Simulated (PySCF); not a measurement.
**PHF2 (difluorophosphine) at PBE0/STO-6G**

Aim: the vertical singlet–triplet gap of PHF2 (difluorophosphine) at PBE0/STO-6G, from 2 runs. 

The calculation is run with PySCF 2.14.0.

12 further runs of the same task are left out: 6 that didn't finish, 6 set aside as unsound or not needed.

**1. Starting point**

PHF2: 4 atoms, total charge 0, spin state singlet. As SMILES, `FPF`. Geometry: relaxed at GFN2-xTB.

Bond lengths: F1–P2 1.617 Å, P2–F3 1.617 Å, P2–H4 1.418 Å. Angles: F1–P2–F3 94.7°, F1–P2–H4 92.6°, F3–P2–H4 92.6°.

**2. The energy at PBE0/STO-6G**

run.py reads:

```python
from pyscf import gto, dft

mol = gto.Mole()
mol.atom = 'F 1.200700 0.603880 -0.244050; P -0.020800 -0.433020 -0.460000; F -1.177160 0.665480 -0.195640; H -0.002740 -0.836340 0.899690'
mol.max_memory = 1860
mol.verbose = 3
mol.basis = 'sto-6g'
mol.build()

myscf = dft.RKS(mol, xc='pbe0')
myscf.grids.level = 5
myscf.conv_tol = 1e-10
myscf.kernel()
if not myscf.converged:
    myscf = myscf.newton().run(myscf.mo_coeff, myscf.mo_occ)

e_tot = myscf.e_tot
print('Final energy', e_tot)
```

The run is started by

```
$ OMP_NUM_THREADS=1 python run.py
```

Log:

```text
converged SCF energy = -539.059983270704
Final energy -539.0599832707038
```

Wall time 2.8 s (1 thread of Arm Neoverse V2, shared host); peak memory 0.2 GiB.

**3. The triplet, same level**

calc.py reads:

```python
from pyscf import gto, dft

mol = gto.M(
    atom='F 1.200700 0.603880 -0.244050; P -0.020800 -0.433020 -0.460000; F -1.177160 0.665480 -0.195640; H -0.002740 -0.836340 0.899690',
    max_memory=1860,
    verbose=3,
    charge=0,
    spin=2,
    basis='sto-6g',
)

mf = dft.UKS(mol)
mf.xc = 'pbe0'
mf.grids.level = 5
mf.conv_tol = 1e-10
mf.kernel()
if not mf.converged:
    mf = mf.newton().run(mf.mo_coeff, mf.mo_occ)

e_final = mf.e_tot
print('E = %.10f Eh' % e_final)
```

The run is started by

```
$ OMP_NUM_THREADS=1 python calc.py
```

Log:

```text
WARN: HOMO 0.0558082759000708 >= LUMO -0.279221372541288

WARN: HOMO 0.145251996979625 >= LUMO 0.0174567452242243

WARN: HOMO 0.115091754298172 >= LUMO -0.0377174631670447

WARN: HOMO 0.108965650031902 >= LUMO -0.0324077901643449

WARN: HOMO 0.109436683063911 >= LUMO -0.0318479295545745

WARN: HOMO 0.109414190848107 >= LUMO -0.0317112215732502

WARN: HOMO 0.108820614660344 >= LUMO -0.031957510665732

WARN: HOMO 0.108744216944853 >= LUMO -0.0318830806581116

WARN: HOMO 0.10867236153483 >= LUMO -0.0319067157217103

WARN: HOMO 0.108662228992219 >= LUMO -0.0319081213592372

WARN: HOMO 0.10866040746213 >= LUMO -0.0319081166309893

WARN: HOMO 0.108660254923802 >= LUMO -0.0319081073272669

WARN: HOMO 0.108659996929697 >= LUMO -0.0319079882249114

WARN: HOMO 0.10866034110736 >= LUMO -0.0319079687122433

WARN: HOMO 0.108660259087522 >= LUMO -0.0319080279098763

WARN: HOMO 0.108660241386097 >= LUMO -0.0319080450942086

converged SCF energy = -538.8104772713  <S^2> = 2.0025736  2S+1 = 3.0017153
E = -538.8104772713 Eh
```

Wall time 6 s (1 thread of Arm Neoverse V2, shared host); peak memory 0.21 GiB.

**4. Results**

At PBE0/STO-6G:

| quantity | value |
| --- | --- |
| singlet: total energy | -539.05998 Eh |
| singlet: dipole moment | 0.94 D |
| singlet: HOMO energy | -4.07 eV |
| singlet: LUMO energy | 5.69 eV |
| singlet: HOMO–LUMO gap | 9.75 eV |
| triplet: total energy | -538.81048 Eh |
| triplet: dipole moment | 0.66 D |
| triplet: ⟨S²⟩ | 2.003 |
| vertical energy of the triplet above the singlet | 6.789 eV |

What this shows: At this shape the triplet lies 6.79 eV (157 kcal/mol) above the singlet. In a minimal basis such a difference can be off by several eV, whatever the method. Mulliken charges (singlet) run from -0.24 on F1 to +0.59 on P2; they depend strongly on the basis. Mulliken charges (triplet) run from -0.18 on F3 to +0.45 on P2.
